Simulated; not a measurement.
System: solid ammonia. Method: r²SCAN+rVV10 (plane waves, PAW).

Run with plane-wave cutoff 560 eV, 8×8×8 k mesh, Fermi–Dirac smearing 0.01 eV, scalar-relativistic PAW data made under PBE.

On both sides of the equilibrium volume: at 7.167 Å³/atom the pressure is 0.19 GPa and the direct gap at Γ 5.110 eV; at 7.460 Å³/atom they are -0.20 GPa and 5.000 eV. The fitted bulk modulus is 9.77 GPa.

Task: Work out the volume deformation potential of this gap and its pressure coefficient, in two ways.

Result: a_V = dE_g/d ln V = (5.000 − 5.110)/ln(7.460/7.167) = -2.75 eV. Since dP = −B d ln V, dE_g/dP = −a_V/B = 281 meV/GPa. Straight from the pressures: (5.110 − 5.000)/(0.19 − (-0.20)) = 282 meV/GPa. At this level and over this range the gap at Γ widens under pressure.

Note: the bulk modulus comes from volumes at which shape and atoms were relaxed.
